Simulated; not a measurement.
We consider chalcopyrite CdSnP2, described by PBE-D4 (plane waves, PAW).

Settings: plane-wave cutoff 520 eV, 8×8×8 k mesh, Fermi–Dirac smearing 0.01 eV, scalar-relativistic PAW data made under PBE.

Energies at three volumes about the minimum:

| V (Å³/atom) | E − E_lowest (meV/atom) |
|---|---|
| 24.712 | 2.02 |
| 25.216 | 0.00 |
| 25.721 | 1.98 |

### Question
Fit a parabola by hand: where is the minimum, and what is the bulk modulus?

### Answer
Slopes: (0.00 − 2.02)/(25.216 − 24.712) = -4.008 and (1.98 − 0.00)/(25.721 − 25.216) = 3.921 meV/Å³. Curvature E″ = 2 × (3.921 − (-4.008))/(25.721 − 24.712) = 15.717 meV/Å⁶. From the middle of the first interval, the slope vanishes at V0 = 24.9640 − (-4.008)/15.717 = 25.219 Å³/atom. B = V0 E″ = 25.219 × 15.717 meV/Å³ × 0.1602 GPa per meV/Å³ = 63.5 GPa. The full Birch–Murnaghan fit to all volumes gives V0 = 25.209 Å³/atom and B0 = 63.6 GPa.

Shape and atoms are relaxed at each volume.

Note: the relaxation could not lower the start's symmetry, so the cell can be a saddle point above a distorted one; the bulk modulus comes from volumes at which shape and atoms were relaxed.
